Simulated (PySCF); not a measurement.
Gas-phase reaction: 2 C3H6 (propylene) + 3 CH3COOH → 6 CH3CHO (ethanal)

Energies from PySCF, thermal terms from the rigid-rotor harmonic-oscillator model, ideal gas at 1 bar. Table values come from the NASA 1993 polynomials. † marks an energy on the PBE0/def2-TZVP geometry and frequencies; other levels use their own. CCSD(T) freezes the core. 6-31G* has spherical d functions here. All species are closed-shell singlets. CCSD(T) isn't extrapolated to the basis-set limit.

Levels: a) HF/6-31G*; b) CCSD(T)/def2-SVP†; c) PBE0/def2-TZVP; d) HF/def2-TZVP†.

Task: Order the levels by the distance of their ΔH°(298 K) from the table for this reaction, closest first.

Result: c (-1 kJ), b (-30 kJ), d (-54 kJ), a (-78 kJ)

The table gives 260 kJ. The order holds for this reaction alone, and for the 1993 entries, some of which have been revised since.
